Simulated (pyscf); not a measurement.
O=InH + H₂ -> InH [singlet] + H₂O, a concerted two-bond exchange (singlet surface; In–O, H–H broken, H–O, H–O formed). Optimised with ωB97X-D3(BJ)/def2-SVP in PySCF. Energies in kcal/mol from the separated reactants.

Small-basis levels: PySCF, no dispersion term, spherical d functions. AM1 to PM7: differences of heats of formation from MOPAC, which are fitted to 298 K values and so differ in kind from electronic energies by zero-point and thermal terms. GFN2-xTB: tblite. 

```
level                    barrier  reaction energy
-----------------------  -------  ---------------
HF/6-31G*+LANL2DZ              ?            -63.2
SVWN5/6-31G*+LANL2DZ        24.9            -27.9
PBE/6-31G*+LANL2DZ          35.0            -22.7
B3LYP/LANL2DZ               39.1            -24.1
B3LYP/6-31G*+LANL2DZ        40.8            -29.1
M06-2X/6-31G*+LANL2DZ          ?            -37.8
B3LYP/6-311+G**+LANL2DZ     36.7            -36.3
PBE/def2-SVP                26.8            -36.8
GFN2-xTB                     7.9            -55.6
AM1                          3.7            -98.9
PM3                         31.1            -46.0
PM6                         24.0            -51.2
ωB97M-D3(BJ)/def2-TZVP         ?            -43.8
```

Task: Some entries are withheld; supply them.

Result: 
- HF/6-31G*+LANL2DZ, barrier: 53.6
- M06-2X/6-31G*+LANL2DZ, barrier: 44.6
- ωB97M-D3(BJ)/def2-TZVP, barrier: 46.1

Against the last row the barrier runs from -42.4 (AM1) to +7.5 kcal/mol (HF/6-31G*+LANL2DZ). ωB97M-D3(BJ)/def2-TZVP has limits of its own. On the product side the descent ends in a bound adduct, 10.1 kcal/mol under the separated species and 99.8 kcal/mol under the saddle at ωB97X-D3(BJ)/def2-TZVP. At ωB97X-D3(BJ)/def2-TZVP the barrier from the zero used here is 50.1 kcal/mol. O=InH lies 62.9 kcal/mol over its isomer HO–In [singlet] (electronic energy, ωB97M-D3(BJ)/def2-TZVP). One saddle was located; it need not be the lowest between these sides. One closed-shell reference is unstable to symmetry breaking; treat the single-reference values with care. In the def2 sets elements past Kr carry core potentials, without spin-orbit coupling.
